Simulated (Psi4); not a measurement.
**AlBH6 (H2Al(BH4)) at M06-2X/def2-TZVP**

Aim: the vertical ionisation energy of AlBH6 (H2Al(BH4)) at M06-2X/def2-TZVP, from 2 runs. 

The results are computed with Psi4 1.11.

4 further runs of the same task are left out: 4 set aside as unsound or not needed.

### 1 Starting point

The species is AlBH6 (8 atoms), meant as a singlet with charge 0. The shape comes from GFN2-xTB, which is rough for such elements, and wasn't checked as a minimum.

Bond lengths: Al1–B3 2.216 Å, H2–B3 1.302 Å, B3–H4 1.300 Å, Al1–H5 1.552 Å, Al1–H6 1.552 Å, B3–H7 1.178 Å, B3–H8 1.177 Å. Some angles: Al1–B3–H2 52.2°, Al1–B3–H4 52.4°, Al1–B3–H7 119.0°, Al1–B3–H8 121.0°, B3–Al1–H5 123.7°, B3–Al1–H6 122.9°, H2–B3–H4 104.6°, H2–B3–H7 107.7°, H2–B3–H8 107.8°, H4–B3–H7 107.8°.

### 2 The energy at M06-2X/def2-TZVP

Input file job.py:

```python
import psi4

psi4.set_memory('1600 MB')
psi4.set_num_threads(1)
psi4.core.set_output_file('run.log', False)

mol = psi4.geometry("""
0 1
Al    -1.64846479    -0.97160269    -0.90464969
H      0.18298218     1.78664156    -0.93463964
B      1.61460090     0.94890708     0.88225644
H      0.73207990    -1.28777276     1.38543381
H     -1.42530703    -2.70639017    -3.25941852
H     -4.39397229    -0.71146299     0.09397608
H      1.26604091     2.23454445     2.66630908
H      3.67202132     0.70713552     0.07071355
units bohr
symmetry c1
no_reorient
no_com
""")

options = {'basis': 'def2-TZVP', 'reference': 'rks', 'puream': True, 'e_convergence': 1e-09, 'd_convergence': 1e-08, 'scf_type': 'pk', 'dft_radial_points': 99, 'dft_spherical_points': 590}
psi4.set_options(options)

e = psi4.energy("m06-2x", molecule=mol)
print(f'm06-2x energy: {e:.10f} Eh')
for k, v in sorted(psi4.core.scalar_variables().items()):
    print(f'{k:45s} {v:18.10f}')
```

Launch:

```
$ python job.py
```

run.log:

```text
[...]
  Running in c1 symmetry.
[...]
  Nuclear repulsion =   50.055727262721867
[...]
  Multiplicity = 1
[...]
  Nalpha       = 12
  Nbeta        = 12
[...]
    Number of basis functions: 104
[...]
   @RKS iter   1:  -270.72160265313727   -4.55557e-01   4.19406e-03 DIIS/ADIIS
[...]
   @RKS iter   9:  -270.83121517694485   -2.39311e-11   8.68661e-09 DIIS
[...]
    Orbital Energies [Eh]
    ---------------------
    Doubly Occupied:
       1A    -56.864313     2A     -7.030084     3A     -4.397246
       4A     -2.902849     5A     -2.899326     6A     -2.898115
       7A     -0.671285     8A     -0.483361     9A     -0.444129
      10A     -0.413021    11A     -0.408960    12A     -0.361629
[...]
  @RKS Final Energy:  -270.83121517694485
   => Energetics <=
    Nuclear Repulsion Energy =             50.0557272627218666
    One-Electron Energy =                -472.5758467432491443
    Two-Electron Energy =                 163.5580659643752881
    DFT Exchange-Correlation Energy =     -11.8691616607928054
    Empirical Dispersion Energy =           0.0000000000000000
    VV10 Nonlocal Energy =                  0.0000000000000000
    Total Energy =                       -270.8312151769447951
[...]
 Multipole Moments:
 ------------------------------------------------------------------------------------
     Multipole            Electronic (a.u.)      Nuclear  (a.u.)        Total (a.u.)
 ------------------------------------------------------------------------------------
 L = 1.  Multiply by 2.5417464519 to convert [e a0] to [Debye]
 Dipole X            :         13.1399395          -13.3231928           -0.1832533
 Dipole Y            :          7.7511106           -7.8636040           -0.1124933
 Dipole Z            :          7.2187269           -7.3267894           -0.1080626
 Magnitude           :                                                    0.2406533
[...]
```

On the terminal:

```text
Memory set to   1.490 GiB by Python driver.
  Threads set to 1 by Python driver.
m06-2x energy: -270.8312151769 Eh
CURRENT ENERGY                                   -270.8312151769
CURRENT REFERENCE ENERGY                         -270.8312151769
DD SOLVATION ENERGY                                 0.0000000000
DFT FUNCTIONAL TOTAL ENERGY                      -270.8312151769
DFT TOTAL ENERGY                                 -270.8312151769
DFT VV10 ENERGY                                     0.0000000000
DFT XC ENERGY                                     -11.8691616608
GRID ELECTRONS ALPHA                               12.0000007024
GRID ELECTRONS BETA                                12.0000007024
GRID ELECTRONS TOTAL                               24.0000014047
NUCLEAR REPULSION ENERGY                           50.0557272627
ONE-ELECTRON ENERGY                              -472.5758467432
PCM POLARIZATION ENERGY                             0.0000000000
PE ENERGY                                           0.0000000000
SCF ITERATION ENERGY                             -270.8312151769
SCF ITERATIONS                                      9.0000000000
SCF TOTAL ENERGY                                 -270.8312151769
TWO-ELECTRON ENERGY                               163.5580659644
XC GRID RADIAL POINTS                              99.0000000000
XC GRID SPHERICAL POINTS                          590.0000000000
XC GRID TOTAL POINTS                           443960.0000000000
```

Run time: 25 s. Hardware: 1 thread of AMD EPYC 9R45 (Zen 5), shared host; peak memory 0.72 GiB.

### 3 The doublet cation at the same level

Input file albh6.py:

```python
import psi4

psi4.set_memory(1600000000)
psi4.set_num_threads(1)
psi4.set_output_file('output.dat', False)

mol = psi4.geometry("""
1 2
Al    -1.64846479    -0.97160269    -0.90464969
H      0.18298218     1.78664156    -0.93463964
B      1.61460090     0.94890708     0.88225644
H      0.73207990    -1.28777276     1.38543381
H     -1.42530703    -2.70639017    -3.25941852
H     -4.39397229    -0.71146299     0.09397608
H      1.26604091     2.23454445     2.66630908
H      3.67202132     0.70713552     0.07071355
units bohr
symmetry c1
no_reorient
no_com
""")

psi4.set_options({
    'reference': 'uks',
    'puream': True,
    'e_convergence': 1e-09,
    'd_convergence': 1e-08,
    'scf_type': 'pk',
    'dft_radial_points': 99,
    'dft_spherical_points': 590,
    'maxiter': 200,
})

e_tot, wfn = psi4.energy("m06-2x/def2-TZVP", molecule=mol, return_wfn=True)
print('E =', round(e_tot, 9))
```

Launch:

```
$ python albh6.py
```

output.dat:

```text
[...]
  Running in c1 symmetry.
[...]
  Nuclear repulsion =   50.055727262721867
[...]
  Multiplicity = 2
[...]
  Nalpha       = 12
  Nbeta        = 11
[...]
    Number of basis functions: 104
[...]
   @UKS iter   1:  -270.28346425328658   -1.74184e-02   4.27585e-03 ADIIS/DIIS
[...]
   @UKS iter  14:  -270.41827793686565   -6.36646e-12   5.83664e-09 DIIS
[...]
   @S^2 Observed:                7.676992712E-01
[...]
    Orbital Energies [Eh]
    ---------------------
    Alpha Occupied:
       1A    -57.148484     2A     -7.232477     3A     -4.678067
       4A     -3.184020     5A     -3.182235     6A     -3.179027
       7A     -0.881912     8A     -0.772598     9A     -0.697881
      10A     -0.644439    11A     -0.631471    12A     -0.604720
    Alpha Virtual:
      13A     -0.241803    14A     -0.182038    15A     -0.155095
      16A     -0.146022    17A     -0.097530    18A     -0.072607
      19A     -0.064306    20A     -0.058579    21A     -0.031221
      22A     -0.023359    23A     -0.005560    24A     -0.001739
      25A      0.004053    26A      0.038897    27A      0.072184
[...]
  @UKS Final Energy:  -270.41827793686565
   => Energetics <=
    Nuclear Repulsion Energy =             50.0557272627218666
    One-Electron Energy =                -466.5582936121427338
    Two-Electron Energy =                 157.7996050649351503
    DFT Exchange-Correlation Energy =     -11.7153166523799666
    Empirical Dispersion Energy =           0.0000000000000000
    VV10 Nonlocal Energy =                  0.0000000000000000
    Total Energy =                       -270.4182779368656497
[...]
 Multipole Moments:
 ------------------------------------------------------------------------------------
     Multipole            Electronic (a.u.)      Nuclear  (a.u.)        Total (a.u.)
 ------------------------------------------------------------------------------------
 L = 1.  Multiply by 2.5417464519 to convert [e a0] to [Debye]
 Dipole X            :         11.5707510          -13.3231928           -1.7524418
 Dipole Y            :          6.8294236           -7.8636040           -1.0341804
 Dipole Z            :          6.3647488           -7.3267894           -0.9620406
 Magnitude           :                                                    2.2508007
[...]
```

On the terminal:

```text
Memory set to   1.490 GiB by Python driver.
  Threads set to 1 by Python driver.
E = -270.418277937
```

It took 61 s on 1 thread of AMD EPYC 9R45 (Zen 5), shared host; peak memory 0.72 GiB.

### 4 Outcome

At M06-2X/def2-TZVP:

| quantity | value |
| --- | --- |
| singlet AlBH6: total energy | -270.83122 Eh |
| singlet AlBH6: dipole moment | 0.61 D |
| singlet AlBH6: HOMO energy | -9.84 eV |
| singlet AlBH6: LUMO energy | -0.62 eV |
| singlet AlBH6: HOMO–LUMO gap | 9.22 eV |
| doublet cation: total energy | -270.41828 Eh |
| doublet cation: HOMO energy (highest over α and β) | -16.06 eV |
| doublet cation: LUMO energy (lowest over α and β) | -12.68 eV |
| doublet cation: ⟨S²⟩ | 0.768 |
| vertical ionisation energy (to the doublet cation) | 11.237 eV |

What this shows: The vertical ionisation energy comes to 11.24 eV (259 kcal/mol). The negative HOMO energy of the first species, 9.84 eV, lies 1.40 eV below that difference.
